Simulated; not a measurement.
Candidate structures and what became of them. OH2. Multiplicity 1 throughout.

Calculation: frozen-core CCSD(T)/def2-TZVP, restricted.

```
      start                                                                       first stationary point         final structure  point group  ΔE (kcal/mol)
-  --------  -------------------------------------------------------------------------------------------  ----------------------  -----------  -------------
A    linear  saddle of order 2 (D∞h; linear; against the end: sorted bond angles differing by up to 75°)  same bonds, bent, 105°          C2v            0.0
B   bent 90                                                                                      minimum  same bonds, bent, 105°          C2v            0.0
C  bent 150                                                                                      minimum  same bonds, bent, 105°          C2v            0.0
D  bent 120                                                                                      minimum  same bonds, bent, 105°          C2v            0.0
```

A symmetric start tends to keep its symmetry and may stop on a saddle point; such points were followed down their imaginary modes. ΔE is the electronic energy of the final structure above the lowest one found. Bonds are judged by distance (1.2 times the sum of covalent radii, 1.32 for bridging hydrogen, 1.5 where pieces are held stiffly; atoms across a flat four-ring of two O, N, S or halogen bridges, and doubly bridged s-block atoms, are not joined). A few starts can't show that the lowest structure is among them.
